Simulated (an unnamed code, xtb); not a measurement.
One start relaxed at several levels (xtb for GFN2-xTB, else the unnamed code in def2-TZVP; correlated levels with the program's default frozen cores; the unnamed code runs restricted): BH3 (intended: SMILES B), every atom displaced at random, sigma 0.40 A.

```xyz
4

B     -0.8629    -0.8467    -0.4962
H      0.7430    -0.9283     0.7371
H      1.1917     1.2201     0.4521
H     -1.0716     0.5549    -0.6930
```
Charge 0, spin multiplicity 1.

Bonds are judged by distance (1.2 times the sum of covalent radii, 1.32 for bridging hydrogen, 1.5 where pieces are held stiffly; atoms across a flat four-ring of two O, N, S or halogen bridges, and doubly bridged s-block atoms, are not joined).

| level | first stationary point | lowering from it (kcal/mol) | final structure | point group | B–H bonds (Å) | lowest mode (cm⁻¹) | rough cost (core-s, shared machine) |
|---|---|---|---|---|---|---|---|
| GFN2-xTB | minimum | 0.0 | same bonds | D3h | 1.164 to 1.165 | 884 | - |
| HF | minimum | 0.0 | same bonds | D3h | 1.188 | 1222 | 2 |
| MP2 | minimum | 0.0 | same bonds | D3h | 1.189 | 1178 | 5 |
| CCSD(T) | minimum | 0.0 | same bonds | D3h | 1.193 | 1163 | 30 |
